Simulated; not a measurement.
Born–Oppenheimer molecular dynamics of BH6P (8 atoms, charge 0, multiplicity 1). It starts at the highest image of a converged band. Of that band: The profile has 3 maxima (images 2, 5, 7) with wells between them (images 4, 6): this band takes more than one step, which may be the mechanism or a detour left from its start path. A vibrational analysis at the climbing image gives one clearly imaginary mode, 649i cm⁻¹: a first-order saddle point.

Theory: RKS r2SCAN-D4/def2-SVP.

```
ensemble                      : NVE (velocity Verlet)
time step                     : 0.5 fs
steps asked                   : 200
starting velocities drawn for : 300 K
seed                          : 11409
```

Frames 5 fs apart, positions in Å, forces in eV/Å.

Velocities at 40 fs (Å/ps):

```
B 0.49 4.19 -6.03
H -32.77 -1.28 14.82
H 2.21 9.74 10.99
H 10.78 7.69 -11.14
P 0.55 -2.67 1.99
H -8.05 31.48 9.09
H 0.73 -25.24 -23.37
H 5.11 14.78 2.98
```

```xyz
8
Properties=species:S:1:pos:R:3:forces:R:3 time_fs=40 energy_less_start_eV=-0.045 T=358
B -0.025 -0.504 0.191 0.38 -0.55 0.07
H -0.460 0.754 1.421 0.31 -0.15 0.20
H 1.061 -0.152 -0.173 0.02 0.57 -0.03
H -1.033 0.050 -0.135 -0.24 0.00 -0.34
P -0.070 -2.330 0.840 -0.98 0.16 0.01
H -0.705 -2.812 -0.370 0.16 0.14 0.41
H 1.228 -2.701 0.471 0.51 -0.11 -0.23
H 0.205 0.580 1.798 -0.14 -0.06 -0.09
8
Properties=species:S:1:pos:R:3:forces:R:3 time_fs=45 energy_less_start_eV=-0.032 T=342
B -0.017 -0.490 0.164 0.47 -0.43 0.15
H -0.541 0.722 1.538 -0.61 0.01 -0.17
H 1.073 -0.044 -0.122 -0.19 0.19 0.04
H -1.013 0.086 -0.228 0.07 -0.32 -0.03
P -0.069 -2.342 0.851 0.67 0.66 -0.06
H -0.756 -2.667 -0.323 -0.43 -0.43 -0.47
H 1.232 -2.814 0.349 -0.70 0.45 0.27
H 0.166 0.655 1.781 0.72 -0.13 0.27
8
Properties=species:S:1:pos:R:3:forces:R:3 time_fs=50 energy_less_start_eV=-0.008 T=311
B 0.001 -0.485 0.140 0.37 -0.21 0.27
H -0.632 0.673 1.664 1.04 0.00 0.15
H 1.048 0.109 -0.064 -0.13 -0.26 0.06
H -0.989 0.053 -0.329 0.08 -0.35 0.21
P -0.065 -2.349 0.859 -0.94 1.14 -1.05
H -0.873 -2.607 -0.331 0.25 -0.29 0.63
H 1.122 -2.840 0.270 0.36 0.07 -0.10
H 0.164 0.716 1.773 -1.03 -0.11 -0.15
8
Properties=species:S:1:pos:R:3:forces:R:3 time_fs=55 energy_less_start_eV=-0.031 T=341
B 0.028 -0.488 0.122 0.14 -0.71 0.50
H -0.648 0.617 1.806 -0.49 -0.11 0.05
H 1.001 0.210 0.007 0.34 -0.26 0.00
H -0.959 -0.053 -0.393 -0.37 0.06 0.02
P -0.066 -2.347 0.861 -0.28 1.32 -0.74
H -0.955 -2.623 -0.227 -0.02 -0.35 0.20
H 1.071 -2.842 0.175 0.27 -0.02 -0.02
H 0.089 0.761 1.753 0.41 0.08 -0.02
8
Properties=species:S:1:pos:R:3:forces:R:3 time_fs=60 energy_less_start_eV=-0.046 T=359
B 0.056 -0.504 0.115 -0.68 -0.49 0.07
H -0.681 0.559 1.944 -0.16 -0.04 0.05
H 1.015 0.242 0.081 0.03 -0.45 -0.04
H -0.982 -0.154 -0.438 0.40 0.15 0.26
P -0.069 -2.336 0.856 1.16 0.84 -0.59
H -1.046 -2.723 -0.079 -0.24 -0.25 -0.25
H 1.072 -2.842 0.085 -0.56 0.19 0.49
H 0.013 0.799 1.745 0.06 0.06 0.01
8
Properties=species:S:1:pos:R:3:forces:R:3 time_fs=65 energy_less_start_eV=-0.041 T=354
B 0.071 -0.532 0.110 -0.53 -0.74 0.19
H -0.711 0.497 2.092 0.77 0.46 -0.45
H 1.046 0.177 0.144 0.10 -0.26 -0.08
H -0.941 -0.210 -0.439 -0.10 0.55 -0.11
P -0.066 -2.317 0.848 -0.68 0.38 -0.13
H -1.162 -2.865 0.036 0.71 0.44 0.35
H 0.985 -2.818 0.082 0.58 -0.43 -0.28
H -0.089 0.845 1.739 -0.85 -0.40 0.51
8
Properties=species:S:1:pos:R:3:forces:R:3 time_fs=70 energy_less_start_eV=-0.122 T=458
B 0.074 -0.575 0.108 -0.62 -0.08 -0.34
H -0.699 0.470 2.210 -0.53 -0.44 0.51
H 1.099 0.049 0.190 0.10 -0.09 -0.09
H -0.905 -0.147 -0.451 0.09 0.36 0.10
P -0.065 -2.296 0.838 0.81 -0.34 0.32
H -1.154 -2.926 0.205 -0.24 0.09 -0.36
H 0.985 -2.870 0.049 -0.09 -0.03 0.29
H -0.252 0.872 1.781 0.48 0.54 -0.43
8
Properties=species:S:1:pos:R:3:forces:R:3 time_fs=75 energy_less_start_eV=-0.126 T=462
B 0.065 -0.619 0.098 -0.11 1.25 -0.80
H -0.707 0.440 2.340 0.09 0.17 -0.12
H 1.165 -0.106 0.212 -0.23 -0.10 -0.18
H -0.850 -0.006 -0.440 0.31 -0.16 0.36
P -0.059 -2.278 0.830 0.51 -1.38 0.34
H -1.181 -2.959 0.306 -0.16 0.06 -0.27
H 0.982 -2.937 0.072 -0.30 0.22 0.45
H -0.406 0.925 1.830 -0.10 -0.07 0.21
8
Properties=species:S:1:pos:R:3:forces:R:3 time_fs=80 energy_less_start_eV=-0.065 T=384
B 0.053 -0.638 0.073 0.80 0.80 -0.27
H -0.694 0.431 2.461 0.14 0.71 -0.64
H 1.196 -0.274 0.192 0.16 0.25 -0.25
H -0.747 0.118 -0.360 -0.50 0.11 -0.05
P -0.051 -2.270 0.826 -1.77 -1.15 0.63
H -1.234 -2.974 0.347 0.59 0.31 0.16
H 0.940 -2.977 0.177 0.72 -0.42 -0.32
H -0.585 0.982 1.908 -0.14 -0.61 0.74
8
Properties=species:S:1:pos:R:3:forces:R:3 time_fs=85 energy_less_start_eV=-0.062 T=381
B 0.058 -0.638 0.041 0.81 0.82 -0.09
H -0.677 0.479 2.547 0.12 -0.66 0.71
H 1.247 -0.388 0.111 -0.10 0.39 -0.34
H -0.726 0.239 -0.275 0.03 -0.56 0.10
P -0.053 -2.271 0.825 0.32 -0.65 0.20
H -1.192 -2.942 0.406 -0.58 -0.52 -0.23
H 1.005 -3.072 0.247 -0.49 0.44 0.24
H -0.768 1.007 2.047 -0.13 0.74 -0.59
8
Properties=species:S:1:pos:R:3:forces:R:3 time_fs=90 energy_less_start_eV=-0.151 T=494
B 0.081 -0.622 0.008 0.93 -0.33 0.32
H -0.663 0.521 2.658 -0.15 0.30 -0.20
H 1.279 -0.412 -0.047 -0.19 0.36 -0.21
H -0.719 0.253 -0.177 -0.20 -0.23 -0.10
P -0.056 -2.276 0.827 -0.77 0.01 -0.06
H -1.230 -2.995 0.431 0.30 0.09 0.09
H 0.996 -3.093 0.349 -0.05 0.04 -0.13
H -0.951 1.057 2.188 0.15 -0.24 0.30
8
Properties=species:S:1:pos:R:3:forces:R:3 time_fs=95 energy_less_start_eV=-0.184 T=537
B 0.122 -0.612 -0.019 0.10 -0.84 0.33
H -0.652 0.597 2.751 -0.56 0.57 -0.41
H 1.275 -0.352 -0.254 0.03 0.19 0.01
H -0.752 0.205 -0.099 -0.12 -0.11 -0.14
P -0.063 -2.282 0.828 -0.61 0.72 -0.01
H -1.225 -3.040 0.466 0.28 0.33 0.04
H 0.980 -3.109 0.422 0.33 -0.33 -0.31
H -1.131 1.088 2.370 0.55 -0.53 0.48
```

Of the whole run (100 fs, mean temperature of the second half 414 K): The conserved energy stayed within 0.11 meV per atom of its start (net change 0.1 meV per atom), so the integration is sound. The kinetic energy rose, since the run started high on the potential surface and went downhill. It ends in pieces (BH4P + H2), so much of that is their flight and rotation, not heat. A run of 0.1 ps of so small a system gives no equilibrium averages. The orbitals stay closed-shell, which can raise the energy where a bond breaks towards radicals; this wasn't checked here.

The run took 3.4 min on 2 threads of Intel(R) Xeon(R) Platinum 8259CL CPU @ 2.50GHz (Skylake/Cascade Lake), with other jobs on the host, peak memory 0.14 GiB.
